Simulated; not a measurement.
A nudged elastic band was laid between two geometries of C2H6Al (9 atoms, charge -1, multiplicity 1).

These are results of RKS B3LYP-D4/def2-SVP, not measurements.

| Property | Result |
| --- | --- |
| movable images | 5 |
| climbing image | yes |
| spring | 5.0 eV/Å² |
| optimiser | quadratic models (default) |
| start path | IDPP |
| force threshold | 0.03 eV/Å |
| iteration limit | 60 |
| end points | relaxed |

Image 0:

```xyz
9
Properties=species:S:1:pos:R:3
C -1.004 0.926 -1.337
Al 0.167 0.684 0.058
C 0.594 -1.104 0.900
H -1.568 0.113 -1.829
H -1.236 1.902 -1.796
H 0.995 1.892 0.780
H 0.038 -1.928 0.416
H 1.672 -1.354 0.830
H 0.342 -1.132 1.979
```

Image 6:

```xyz
9
Properties=species:S:1:pos:R:3
C -1.443 1.167 -0.456
Al 0.289 0.617 -0.186
C 0.822 -1.229 0.444
H -2.333 0.532 -0.297
H -1.734 2.175 -0.799
H 1.598 1.565 -0.425
H 1.484 -1.745 -0.280
H 1.377 -1.202 1.402
H -0.059 -1.880 0.598
```

Task: What changes between the two ends?

Result: No bond is made or broken. The dihedral C1–Al2–C3–H7 goes from 0 to 121°. The two ends are copies of one structure, up to a mirror image or an exchange of like atoms.

Task: What energy profile does the band end with?

Result: It converged. The highest image is number 3 of 0 to 6, 3.0 kJ/mol above the ends, which have the same energy within 2 meV. A vibrational analysis at the climbing image gives one clearly imaginary mode, 125i cm⁻¹: a first-order saddle point. Limits of this set-up: an anion without diffuse functions, the dipole of an ion depends on the origin.

```tsv
image	path coordinate (Å)	energy (kJ/mol)	dihedral C1–Al2–C3–H7 (°)
0	0.00	0.0	0
1	0.54	0.8	20
2	1.07	2.3	40
3	1.61	3.0	60
4	2.15	2.3	80
5	2.68	0.7	100
6	3.22	0.0	121
```

Task: What is the geometry of the highest image?

Result: 
```xyz
9
Properties=species:S:1:pos:R:3
C -1.344 1.078 -0.825
Al 0.287 0.642 -0.101
C 0.762 -1.184 0.648
H -2.200 0.385 -0.911
H -1.601 2.072 -1.231
H 1.535 1.690 0.015
H 0.670 -1.980 -0.115
H 1.797 -1.228 1.036
H 0.094 -1.475 1.482
```

Task: What are the harmonic wavenumbers there?

Result: 125i, 180, 288, 476, 505, 540, 589, 641, 685, 735, 830, 1173, 1336, 1439, 1440, 1715, 2978, 3030, 3050, 3056, 3095 cm⁻¹.

Time of the run: 110 s on 1 thread of Arm Neoverse N1, on a shared host, peak memory 0.14 GiB.
